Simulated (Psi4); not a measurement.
# wB97X-D/6-31G(d) (spherical functions, sweep point 7) run of AlBH6 (H2Al(BH4))

What is the vertical electron affinity of AlBH6 (H2Al(BH4)) at wB97X-D/6-31G* (spherical functions, sweep point 7)? The job is set up through a Python script.

The results are computed with Psi4 1.11.

4 further runs of the same task are left out: 4 set aside as unsound or not needed.

**1. The structure to begin with**

The species is AlBH6 (8 atoms), meant as a singlet with charge 0. Geometry: a GFN2-xTB relaxation, a rough one for these elements and not checked as a minimum.

Bond lengths: Al1–B3 2.216 Å, H2–B3 1.302 Å, B3–H4 1.300 Å, Al1–H5 1.552 Å, Al1–H6 1.552 Å, B3–H7 1.178 Å, B3–H8 1.177 Å. Some angles: Al1–B3–H2 52.2°, Al1–B3–H4 52.4°, Al1–B3–H7 119.0°, Al1–B3–H8 121.0°, B3–Al1–H5 123.7°, B3–Al1–H6 122.9°, H2–B3–H4 104.6°, H2–B3–H7 107.7°, H2–B3–H8 107.8°, H4–B3–H7 107.8°.

**2. A single-point energy at wB97X-D/6-31G(d) (spherical functions, sweep point 7)**

albh6.py reads:

```python
import psi4

psi4.set_memory('1600 MB')
psi4.set_num_threads(1)
psi4.set_output_file('run.log', False)

molecule = psi4.geometry("""
0 1
Al    -0.872330    -0.514150    -0.478720
H      0.096830     0.945450    -0.494590
B      0.854410     0.502140     0.466870
H      0.387400    -0.681460     0.733140
H     -0.754240    -1.432160    -1.724810
H     -2.325190    -0.376490     0.049730
H      0.669960     1.182470     1.410950
H      1.943150     0.374200     0.037420
symmetry c1
""")

options = {'reference': 'rks', 'puream': True, 'scf_type': 'pk', 'dft_radial_points': 150, 'dft_spherical_points': 974}
psi4.set_options(options)

result, w = psi4.energy("wb97x-d/6-31G*", molecule=molecule, return_wfn=True)
print(f'total energy {result:.8f} hartree = {result * 27.211386:.5f} eV')
```

Run with:

```console
$ python albh6.py
```

run.log:

```text
[...]
  Running in c1 symmetry.
[...]
  Nuclear repulsion =   50.055727267243114
[...]
  Multiplicity = 1
[...]
  Nalpha       = 12
  Nbeta        = 12
[...]
    Number of basis functions: 44
[...]
   @RKS iter   1:  -270.79473127204545   -6.56144e-01   5.13048e-03 ADIIS/DIIS
[...]
   @RKS iter   7:  -270.83129028748158   -3.74797e-09   1.89530e-07 DIIS
[...]
    Orbital Energies [Eh]
    ---------------------
    Doubly Occupied:
       1A    -56.206000     2A     -6.838504     3A     -4.272422
       4A     -2.814734     5A     -2.809939     6A     -2.807675
       7A     -0.691176     8A     -0.507447     9A     -0.469177
      10A     -0.434516    11A     -0.434187    12A     -0.388952
[...]
  @RKS Final Energy:  -270.83129028748158
   => Energetics <=
    Nuclear Repulsion Energy =             50.0557272672431139
    One-Electron Energy =                -472.4490452218036012
    Two-Electron Energy =                 169.1240478427741323
    DFT Exchange-Correlation Energy =     -17.5597045372703846
    Empirical Dispersion Energy =          -0.0023156384248607
    VV10 Nonlocal Energy =                  0.0000000000000000
    Total Energy =                       -270.8312902874815791
[...]
 Multipole Moments:
 ------------------------------------------------------------------------------------
     Multipole            Electronic (a.u.)      Nuclear  (a.u.)        Total (a.u.)
 ------------------------------------------------------------------------------------
 L = 1.  Multiply by 2.5417464519 to convert [e a0] to [Debye]
 Dipole X            :         -1.4018569            1.2107080           -0.1911489
 Dipole Y            :         -0.8336568            0.7175640           -0.1160928
 Dipole Z            :         -0.7815527            0.6699384           -0.1116143
 Magnitude           :                                                    0.2499464
[...]
```

Standard output:

```text
total energy -270.83129029 hartree = -7369.69478 eV
```

Run time: 11 s. Hardware: 1 thread of AMD EPYC 9B45 (Zen 5), shared host; peak memory 0.98 GiB.

**3. The doublet anion**

calc.py reads:

```python
import psi4

psi4.set_memory(1600000000)
psi4.set_num_threads(1)
psi4.core.set_output_file('output.dat', False)

mol = psi4.geometry("""
-1 2
Al    -0.872330    -0.514150    -0.478720
H      0.096830     0.945450    -0.494590
B      0.854410     0.502140     0.466870
H      0.387400    -0.681460     0.733140
H     -0.754240    -1.432160    -1.724810
H     -2.325190    -0.376490     0.049730
H      0.669960     1.182470     1.410950
H      1.943150     0.374200     0.037420
units angstrom
symmetry c1
""")

options = {'basis': '6-31G*', 'reference': 'uks', 'puream': True, 'scf_type': 'pk', 'dft_radial_points': 150, 'dft_spherical_points': 974, 'maxiter': 150}
psi4.set_options(options)

E = psi4.energy('wb97x-d')
print('E =', round(E, 9))
```

Run with:

```console
$ python calc.py
```

output.dat:

```text
[...]
  Running in c1 symmetry.
[...]
  Nuclear repulsion =   50.055727267243114
[...]
  Multiplicity = 2
[...]
  Nalpha       = 13
  Nbeta        = 12
[...]
    Number of basis functions: 44
[...]
   @UKS iter   1:  -270.72495945914284   -5.86373e-01   7.07609e-03 ADIIS/DIIS
[...]
   @UKS iter   9:  -270.80788773098891   -6.95724e-09   2.70667e-07 DIIS
[...]
   @S^2 Observed:                7.541147849E-01
[...]
    Orbital Energies [Eh]
    ---------------------
    Alpha Occupied:
       1A    -55.961856     2A     -6.631093     3A     -4.030968
       4A     -2.571344     5A     -2.569897     6A     -2.567812
       7A     -0.488432     8A     -0.310001     9A     -0.269698
      10A     -0.246981    11A     -0.232829    12A     -0.179889
      13A      0.030356
    Alpha Virtual:
      14A      0.262247    15A      0.295221    16A      0.304421
      17A      0.343897    18A      0.373616    19A      0.375526
      20A      0.379579    21A      0.485165    22A      0.489135
      23A      0.522316    24A      0.543935    25A      0.657067
[...]
  @UKS Final Energy:  -270.80788773098891
   => Energetics <=
    Nuclear Repulsion Energy =             50.0557272672431139
    One-Electron Energy =                -477.6651384570490109
    Two-Electron Energy =                 174.4507613072374852
    DFT Exchange-Correlation Energy =     -17.6469222099956191
    Empirical Dispersion Energy =          -0.0023156384248607
    VV10 Nonlocal Energy =                  0.0000000000000000
    Total Energy =                       -270.8078877309889094
[...]
 Multipole Moments:
 ------------------------------------------------------------------------------------
     Multipole            Electronic (a.u.)      Nuclear  (a.u.)        Total (a.u.)
 ------------------------------------------------------------------------------------
 L = 1.  Multiply by 2.5417464519 to convert [e a0] to [Debye]
 Dipole X            :         -0.7159184            1.2107080            0.4947896
 Dipole Y            :         -0.4354640            0.7175640            0.2820999
 Dipole Z            :         -0.4061434            0.6699384            0.2637950
 Magnitude           :                                                    0.6276822
[...]
```

On the terminal:

```text
E = -270.807887731
```

Run time: 19 s. Hardware: 1 thread of AMD EPYC 9B45 (Zen 5), shared host; peak memory 0.98 GiB.

**4. What came out**

Level: wB97X-D/6-31G* (spherical functions, sweep point 7).

| quantity | value |
| --- | --- |
| singlet AlBH6: total energy | -270.83129 Eh |
| singlet AlBH6: dipole moment | 0.64 D |
| singlet AlBH6: HOMO energy | -10.58 eV |
| singlet AlBH6: LUMO energy | 0.52 eV |
| singlet AlBH6: HOMO–LUMO gap | 11.11 eV |
| singlet AlBH6: dispersion energy | -6.08 kJ/mol |
| doublet anion: total energy | -270.80789 Eh |
| doublet anion: HOMO energy (highest over α and β) | 0.83 eV |
| doublet anion: LUMO energy (lowest over α and β) | 5.93 eV |
| doublet anion: dispersion energy | -6.08 kJ/mol |
| doublet anion: ⟨S²⟩ | 0.754 |
| vertical electron affinity (to the doublet anion) | -0.637 eV |

The anion lies 0.64 eV (61.4 kJ/mol) above the neutral: the electron isn't bound at this level, and such a value depends on the basis. Without diffuse functions anions come out too high. The HOMO (doublet anion) lies at positive energy, 0.83 eV; only total energies tell whether the electron is bound.
